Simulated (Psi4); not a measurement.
# [NO2]− (SMILES O=N[O-]) at M06-L/3ZaPa-NR (sweep point 2)

Aim: the vertical ionisation energy of [NO2]− at M06-L/3ZaPa-NR (sweep point 2), from 2 runs. 

Program for the calculation: Psi4 1.11.

### 1 Starting point

[NO2]−: 3 atoms, total charge -1, spin state singlet. As SMILES, `O=N[O-]`. The shape is that of a PBE0-D4/def2-TZVPD optimisation.

Bond lengths: O1–N2 1.245 Å, N2–O3 1.245 Å. Angles: O1–N2–O3 116.8°.

### 2 A single-point energy at M06-L/3ZaPa-NR (sweep point 2)

job.inp

```
memory 1600 mb

molecule {
  -1 1
  O      0.322840     0.992650     0.287620
  N      0.325750    -0.245400     0.151990
  O     -0.648590    -0.747260    -0.439610
  symmetry c1
}

set {
  puream               true
  scf_type             pk
  dft_radial_points    99
  dft_spherical_points 590
}

E, wfn = energy('m06-l/3ZaPa-NR', return_wfn=True)
print_variables()
```

Launch:

```bash
$ psi4 -i job.inp -o job.out -n 1
```

job.out, shortened:

```text
[...]
  Running in c1 symmetry.
[...]
  Nuclear repulsion =   63.552463700874910
[...]
  Multiplicity = 1
[...]
  Nalpha       = 12
  Nbeta        = 12
[...]
    Number of basis functions: 117
[...]
   @RKS iter   1:  -205.00754795923356   -2.81402e-01   6.15898e-03 DIIS/ADIIS
[...]
   @RKS iter  10:  -205.21280538759370   -5.61594e-08   5.78913e-07 DIIS
[...]
    Orbital Energies [Eh]
    ---------------------
    Doubly Occupied:
       1A    -18.724648     2A    -18.724645     3A    -14.059013
       4A     -0.883434     5A     -0.718466     6A     -0.329640
       7A     -0.196840     8A     -0.186718     9A     -0.173376
      10A     -0.021305    11A      0.014142    12A      0.057351
[...]
  @RKS Final Energy:  -205.21280538759370
   => Energetics <=
    Nuclear Repulsion Energy =             63.5524637008749096
    One-Electron Energy =                -413.9696242940524940
    Two-Electron Energy =                 169.4163142215188884
    DFT Exchange-Correlation Energy =     -24.2119590159350189
    Empirical Dispersion Energy =           0.0000000000000000
    VV10 Nonlocal Energy =                  0.0000000000000000
    Total Energy =                       -205.2128053875937042
[...]
 Multipole Moments:
 ------------------------------------------------------------------------------------
     Multipole            Electronic (a.u.)      Nuclear  (a.u.)        Total (a.u.)
 ------------------------------------------------------------------------------------
 L = 1.  Multiply by 2.5417464519 to convert [e a0] to [Debye]
 Dipole X            :          0.0954238           -0.0026610            0.0927628
 Dipole Y            :         -0.0655664            0.0018292           -0.0637372
 Dipole Z            :         -0.0000000           -0.0000000           -0.0000000
 Magnitude           :                                                    0.1125494
[...]
```

It took 32 s on 1 thread of Intel Xeon at 2.70GHz, shared host; peak memory 0.71 GiB.

### 3 Doublet neutral NO2, same level

no2.in

```
memory 1.6 GB

molecule mol {
  0 2
  O      0.322840     0.992650     0.287620
  N      0.325750    -0.245400     0.151990
  O     -0.648590    -0.747260    -0.439610
  symmetry c1
}

set {
  basis 3ZaPa-NR
  reference uks
  puream true
  scf_type pk
  dft_radial_points 99
  dft_spherical_points 590
  maxiter 100
}

e, wfn = energy("m06-l", return_wfn=True)
```

Launch:

```bash
$ psi4 no2.in no2.out -n 1
```

no2.out, shortened:

```text
[...]
  Running in c1 symmetry.
[...]
  Nuclear repulsion =   63.552463700874910
[...]
  Multiplicity = 2
[...]
  Nalpha       = 12
  Nbeta        = 11
[...]
    Number of basis functions: 117
[...]
   @UKS iter   1:  -205.04997239558023   -3.23826e-01   4.26229e-03 ADIIS/DIIS
[...]
   @UKS iter   9:  -205.13038016426614   -6.17333e-08   7.49664e-07 DIIS
[...]
   @S^2 Observed:                7.541063216E-01
[...]
    Orbital Energies [Eh]
    ---------------------
    Alpha Occupied:
       1A    -19.077761     2A    -19.077760     3A    -14.416308
       4A     -1.225271     5A     -1.062844     6A     -0.664927
       7A     -0.529888     8A     -0.513449     9A     -0.510514
      10A     -0.341534    11A     -0.319757    12A     -0.292698
    Alpha Virtual:
      13A     -0.146907    14A      0.028764    15A      0.051445
      16A      0.063339    17A      0.079853    18A      0.123145
      19A      0.124655    20A      0.136414    21A      0.142517
      22A      0.145220    23A      0.190848    24A      0.207577
      25A      0.237903    26A      0.303417    27A      0.343775
[...]
  @UKS Final Energy:  -205.13038016426614
   => Energetics <=
    Nuclear Repulsion Energy =             63.5524637008749096
    One-Electron Energy =                -406.3459232463053468
    Two-Electron Energy =                 161.5428268955507747
    DFT Exchange-Correlation Energy =     -23.8797475143864872
    Empirical Dispersion Energy =           0.0000000000000000
    VV10 Nonlocal Energy =                  0.0000000000000000
    Total Energy =                       -205.1303801642661426
[...]
 Multipole Moments:
 ------------------------------------------------------------------------------------
     Multipole            Electronic (a.u.)      Nuclear  (a.u.)        Total (a.u.)
 ------------------------------------------------------------------------------------
 L = 1.  Multiply by 2.5417464519 to convert [e a0] to [Debye]
 Dipole X            :          0.1410904           -0.0026610            0.1384294
 Dipole Y            :         -0.0969727            0.0018292           -0.0951435
 Dipole Z            :         -0.0000000           -0.0000000           -0.0000000
 Magnitude           :                                                    0.1679732
[...]
```

It took 35 s on 1 thread of Intel Xeon at 2.70GHz, shared host; peak memory 0.74 GiB.

### 4 Results

Level: M06-L/3ZaPa-NR (sweep point 2).

| quantity | value |
| --- | --- |
| singlet [NO2]−: total energy | -205.21281 Eh |
| singlet [NO2]−: HOMO energy | 1.56 eV |
| singlet [NO2]−: LUMO energy | 4.85 eV |
| singlet [NO2]−: HOMO–LUMO gap (to an unbound level, set by the basis) | 3.29 eV |
| doublet neutral NO2: total energy | -205.13038 Eh |
| doublet neutral NO2: dipole moment | 0.43 D |
| doublet neutral NO2: HOMO energy (highest over α and β) | -7.81 eV |
| doublet neutral NO2: LUMO energy (lowest over α and β) | -6.22 eV |
| doublet neutral NO2: ⟨S²⟩ | 0.754 |
| vertical detachment energy (to the doublet neutral) | 2.243 eV |

**Reading.** The vertical ionisation energy comes to 2.24 eV (216 kJ/mol). −ε(HOMO) before ionisation, -1.56 eV, is 3.80 eV below this ionisation energy. The HOMO (singlet [NO2]−) lies at positive energy, 1.56 eV, as semi-local functionals often give for anions; only total energies tell whether the electron is bound.
